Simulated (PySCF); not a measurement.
PySCF input (PW6B95/def2-TZVPD):

```python
from pyscf import gto, scf, dft

mol = gto.M(
    atom='''
    Li   -0.00000000   -0.00000000   -1.52942300
    F     0.00000000    0.00000000    0.50980767
    ''',
    basis='def2-tzvpd',
    charge=1,
    spin=1,
    symmetry='C2v',
    verbose=4,
)

mf = dft.UKS(mol, xc='pw6b95').density_fit(auxbasis='def2-universal-jkfit')
mf.grids.level = 3
mf.conv_tol = 1e-9
mf.max_cycle = 100
mf.max_memory = 1500
mf.kernel()
if not mf.converged:
    mf = mf.newton()
    mf.kernel(mf.make_rdm1())
mf.analyze()
```

End of the output:

```
Extra cycle  E= -107.185106069441  delta_E= -2.15e-09  |g|= 8.29e-05  |ddm|= 0.000152
converged SCF energy = -107.185106069441  <S^2> = 0.75166434  2S+1 = 2.0016636
**** SCF Summaries ****
Total Energy =                        -107.185106069441218
Nuclear Repulsion Energy =               7.006458320303706
One-electron Energy =                 -159.826824930313990
Two-electron Energy =                   45.635260540569064
Two-electron Coulomb Energy =           57.840597978330855
DFT Exchange-Correlation Energy =      -12.205337437761791
HOMO-LUMO gap [eV] =                     5.956989715499776
Wave-function symmetry = B2
alpha occupancy for each irrep:     A1   A2   B1   B2
                                     4    0    1    1
beta  occupancy for each irrep:     A1   A2   B1   B2
                                     4    0    1    0
**** MO energy ****
alpha MO #1 (A1 #1), energy= -25.2416626600482 occ= 1
alpha MO #2 (A1 #2), energy= -2.37698468227433 occ= 1
alpha MO #3 (A1 #3), energy= -1.53947084837489 occ= 1
alpha MO #4 (B2 #1), energy= -0.850282613863524 occ= 1
alpha MO #5 (A1 #4), energy= -0.776055583935104 occ= 1
alpha MO #6 (B1 #1), energy= -0.762710538040926 occ= 1
alpha MO #7 (A1 #5), energy= -0.229816957172893 occ= 0
alpha MO #8 (B2 #2), energy= -0.164224801417793 occ= 0
alpha MO #9 (B1 #2), energy= -0.161287617934988 occ= 0
alpha MO #10 (A1 #6), energy= -0.139601660256389 occ= 0
alpha MO #11 (A1 #7), energy= -0.0570351727809366 occ= 0
alpha MO #12 (B2 #3), energy= -0.0567606359224799 occ= 0
alpha MO #13 (B1 #3), energy= -0.0560005450519653 occ= 0
alpha MO #14 (A1 #8), energy= -0.0509548983604372 occ= 0
alpha MO #15 (B2 #4), energy= -0.0283870190404764 occ= 0
alpha MO #16 (B1 #4), energy= -0.0227402535455974 occ= 0
alpha MO #17 (A1 #9), energy= -0.00746097800656496 occ= 0
alpha MO #18 (A1 #10), energy= 0.113072115747968 occ= 0
alpha MO #19 (A1 #11), energy= 0.198924908553449 occ= 0
alpha MO #20 (B2 #5), energy= 0.236009298466953 occ= 0
alpha MO #21 (B1 #5), energy= 0.240642150907361 occ= 0
alpha MO #22 (A2 #1), energy= 0.25350094322603 occ= 0
alpha MO #23 (A1 #12), energy= 0.253961352313695 occ= 0
alpha MO #24 (B2 #6), energy= 0.35824761917044 occ= 0
alpha MO #25 (B1 #6), energy= 0.364871596308137 occ= 0
alpha MO #26 (A1 #13), energy= 0.44490876195438 occ= 0
alpha MO #27 (B2 #7), energy= 0.475905474013358 occ= 0
alpha MO #28 (B1 #7), energy= 0.501990598467343 occ= 0
alpha MO #29 (A1 #14), energy= 0.685019411523768 occ= 0
alpha MO #30 (A1 #15), energy= 0.802587079545191 occ= 0
alpha MO #31 (A1 #16), energy= 1.28684841108561 occ= 0
alpha MO #32 (A1 #17), energy= 1.90631002422421 occ= 0
alpha MO #33 (A2 #2), energy= 1.91193078497242 occ= 0
alpha MO #34 (B2 #8), energy= 1.93091699245189 occ= 0
alpha MO #35 (B1 #8), energy= 1.97680859808667 occ= 0
alpha MO #36 (A1 #18), energy= 2.01447344091092 occ= 0
alpha MO #37 (B2 #9), energy= 2.93757093893463 occ= 0
alpha MO #38 (B1 #9), energy= 3.00305438121465 occ= 0
alpha MO #39 (A1 #19), energy= 3.07284616612129 occ= 0
alpha MO #40 (A1 #20), energy= 3.69940282474408 occ= 0
alpha MO #41 (B2 #10), energy= 5.55113075061875 occ= 0
alpha MO #42 (B1 #10), energy= 5.55146518311102 occ= 0
alpha MO #43 (A1 #21), energy= 5.68079410088238 occ= 0
alpha MO #44 (B2 #11), energy= 6.49330181969978 occ= 0
alpha MO #45 (B1 #11), energy= 6.50599981248483 occ= 0
alpha MO #46 (A1 #22), energy= 6.50601942999943 occ= 0
alpha MO #47 (A2 #3), energy= 6.52984379677656 occ= 0
alpha MO #48 (B2 #12), energy= 6.53044810090045 occ= 0
alpha MO #49 (B1 #12), energy= 6.57679077535736 occ= 0
alpha MO #50 (A1 #23), energy= 6.59061321821246 occ= 0
alpha MO #51 (A1 #24), energy= 8.022371338221 occ= 0
alpha MO #52 (A2 #4), energy= 8.03643115506221 occ= 0
alpha MO #53 (B2 #13), energy= 8.04965934198636 occ= 0
alpha MO #54 (B1 #13), energy= 8.11973207396941 occ= 0
alpha MO #55 (A1 #25), energy= 8.14435016588466 occ= 0
alpha MO #56 (A1 #26), energy= 13.8661667807074 occ= 0
alpha MO #57 (A1 #27), energy= 56.5277474541176 occ= 0
beta  MO #1 (A1 #1), energy= -25.2110501076283 occ= 1
beta  MO #2 (A1 #2), energy= -2.37710417308455 occ= 1
beta  MO #3 (A1 #3), energy= -1.44371234171044 occ= 1
beta  MO #4 (A1 #4), energy= -0.742025177714581 occ= 1
beta  MO #5 (B1 #1), energy= -0.728521409398459 occ= 1
beta  MO #6 (B2 #1), energy= -0.509606073328424 occ= 0
beta  MO #7 (A1 #5), energy= -0.22904027263283 occ= 0
beta  MO #8 (B1 #2), energy= -0.161373340057627 occ= 0
beta  MO #9 (B2 #2), energy= -0.158091240932521 occ= 0
beta  MO #10 (A1 #6), energy= -0.138921446104135 occ= 0
beta  MO #11 (A1 #7), energy= -0.0580704171003023 occ= 0
beta  MO #12 (B2 #3), energy= -0.0563662207413031 occ= 0
beta  MO #13 (B1 #3), energy= -0.0562593358273014 occ= 0
beta  MO #14 (A1 #8), energy= -0.0478700114727433 occ= 0
beta  MO #15 (B1 #4), energy= -0.0214884100028414 occ= 0
beta  MO #16 (B2 #4), energy= -0.0148710064084194 occ= 0
beta  MO #17 (A1 #9), energy= -0.00519117008832355 occ= 0
beta  MO #18 (A1 #10), energy= 0.112598843117503 occ= 0
beta  MO #19 (A1 #11), energy= 0.201213189375601 occ= 0
beta  MO #20 (B2 #5), energy= 0.239779104518351 occ= 0
beta  MO #21 (B1 #5), energy= 0.240520371962797 occ= 0
beta  MO #22 (A2 #1), energy= 0.260126016793565 occ= 0
beta  MO #23 (A1 #12), energy= 0.260461846937019 occ= 0
beta  MO #24 (B2 #6), energy= 0.362961210728974 occ= 0
beta  MO #25 (B1 #6), energy= 0.365266251846184 occ= 0
beta  MO #26 (A1 #13), energy= 0.45005664337998 occ= 0
beta  MO #27 (B1 #7), energy= 0.509608046291898 occ= 0
beta  MO #28 (B2 #7), energy= 0.523644705862695 occ= 0
beta  MO #29 (A1 #14), energy= 0.689381875333119 occ= 0
beta  MO #30 (A1 #15), energy= 0.819086976957472 occ= 0
beta  MO #31 (A1 #16), energy= 1.28831797882354 occ= 0
beta  MO #32 (A2 #2), energy= 1.97065224063299 occ= 0
beta  MO #33 (A1 #17), energy= 1.97314317788462 occ= 0
beta  MO #34 (B1 #8), energy= 1.98634564011534 occ= 0
beta  MO #35 (B2 #8), energy= 1.98946508908272 occ= 0
beta  MO #36 (A1 #18), energy= 2.03427456524415 occ= 0
beta  MO #37 (B1 #9), energy= 3.02570902140414 occ= 0
beta  MO #38 (B2 #9), energy= 3.05557942665599 occ= 0
beta  MO #39 (A1 #19), energy= 3.09514222841969 occ= 0
beta  MO #40 (A1 #20), energy= 3.74787101422049 occ= 0
beta  MO #41 (B2 #10), energy= 5.55115757169136 occ= 0
beta  MO #42 (B1 #10), energy= 5.55146439674173 occ= 0
beta  MO #43 (A1 #21), energy= 5.68115893920338 occ= 0
beta  MO #44 (B2 #11), energy= 6.57808175496227 occ= 0
beta  MO #45 (A2 #3), energy= 6.582233671053 occ= 0
[...]
```
